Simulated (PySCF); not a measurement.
Isomers of C4H10P2.

All values: PBE0/pcSseg-1 (PySCF) at GFN2-xTB geometries, gas phase, one conformer each. Dipoles and anisotropies that the point group forbids are given as zero.

Problem. Rank by the highest IAO charge on any atom, highest value first.
A. `[CH3:1]/[CH:2]=[P:3]\[P:4]([CH3:5])[CH3:6]` with C2–P3–P4–C5 168°
B. `[CH3:1][CH:2]([CH3:3])/[CH:4]=[P:5]\[PH2:6]` with C1–C2–C4–P5 -94°, C4–P5–P6–H 91° and -177°
C. `[CH2:1]=[CH:2][CH2:3][P:4]([CH3:5])[PH2:6]` with C1–C2–C3–P4 105°, C2–C3–P4–C5 -166°, C3–P4–P6–H 91° and -177°
D. `[H]/P=P/C(C)(C)C`

Solution. C (+0.324 e), A (+0.306 e), B (+0.162 e), D (+0.146 e).

Problem. Rank by the highest Hirshfeld charge on any atom, highest value first.
A. `[H]/P=P/C(C)(C)C`
B. `[CH2:1]=[CH:2][CH2:3][P:4]([CH3:5])[PH2:6]` with C1–C2–C3–P4 105°, C2–C3–P4–C5 -166°, C3–P4–P6–H 91° and -177°
C. `[CH3:1][C@@H:2]1[C@H:3]([CH3:4])[P:5]1[PH2:6]` with C3–P5–P6–H -107° and 161°

Solution. B (+0.098 e), A (+0.074 e), C (+0.046 e).

Problem. Rank by the lowest IAO charge on any atom, lowest value first.
A. `[CH2:1]=[CH:2][CH2:3][P:4]([CH3:5])[PH2:6]` with C1–C2–C3–P4 105°, C2–C3–P4–C5 -166°, C3–P4–P6–H 91° and -177°
B. `[CH2:1]1[CH2:2][PH:3][CH2:4][CH2:5][PH:6]1` with P6–C1–C2–P3 -65°, C1–C2–P3–C4 55°, C2–P3–C4–C5 -55°, P3–C4–C5–P6 65°
C. `[H]/P=P/C(C)(C)C`

Solution. A (-0.608 e), B (-0.438 e), C (-0.417 e).

All values together:

| SMILES | μ (D) | HOMO (eV) | LUMO (eV) | lowest IAO charge (e) | highest IAO charge (e) | lowest Hirshfeld charge (e) | highest Hirshfeld charge (e) |
| --- | --- | --- | --- | --- | --- | --- | --- |
| C=CCP(C)P | 0.68 | -6.32 | 0.08 | -0.608 (C) | +0.324 (P) | -0.168 (C) | +0.098 (P) |
| CC(C)/C=P\P | 1.39 | -6.79 | -1.59 | -0.415 (C) | +0.162 (P/H) | -0.116 (C) | +0.044 (H) |
| C/C=P\P(C)C | 1.13 | -6.28 | -1.52 | -0.604 (C) | +0.306 (P) | -0.170 (C) | +0.104 (P) |
| C[C@@H]1[C@H](C)P1P | 0.93 | -6.64 | 0.20 | -0.415 (C) | +0.176 (P) | -0.118 (C) | +0.046 (P/H) |
| [H]/P=P/C(C)(C)C | 1.13 | -6.97 | -2.68 | -0.417 (C) | +0.146 (P) | -0.125 (C) | +0.074 (P) |
| C1CPCCP1 | 0.00 | -6.56 | 0.96 | -0.438 (C) | +0.336 (P) | -0.116 (C) | +0.100 (P) |
| C/C=P/CCP | 1.85 | -6.31 | -1.32 | -0.434 (C) | +0.337 (P) | -0.121 (C) | +0.089 (P) |

Conformers: `[CH2:1]=[CH:2][CH2:3][P:4]([CH3:5])[PH2:6]` with C1–C2–C3–P4 105°, C2–C3–P4–C5 -166°, C3–P4–P6–H 91° and -177°; `[CH3:1][CH:2]([CH3:3])/[CH:4]=[P:5]\[PH2:6]` with C1–C2–C4–P5 -94°, C4–P5–P6–H 91° and -177°; `[CH3:1]/[CH:2]=[P:3]\[P:4]([CH3:5])[CH3:6]` with C2–P3–P4–C5 168°; `[CH3:1][C@@H:2]1[C@H:3]([CH3:4])[P:5]1[PH2:6]` with C3–P5–P6–H -107° and 161°; `[CH2:1]1[CH2:2][PH:3][CH2:4][CH2:5][PH:6]1` with P6–C1–C2–P3 -65°, C1–C2–P3–C4 55°, C2–P3–C4–C5 -55°, P3–C4–C5–P6 65°; `[CH3:1]/[CH:2]=[P:3]/[CH2:4][CH2:5][PH2:6]` with C2–P3–C4–C5 96°, P3–C4–C5–P6 32°, C4–C5–P6–H 159° and 66°.

Cost: 7 timed runs behind this (PBE0/pcSseg-1 NMR shielding; inputs of 16 atoms) took 21 to 84 s of wall time each (median 24 s), on one thread of Arm Neoverse V1 or Intel Xeon Platinum 8488C (where recorded). Some hosts were shared with other jobs, which can slow a run.
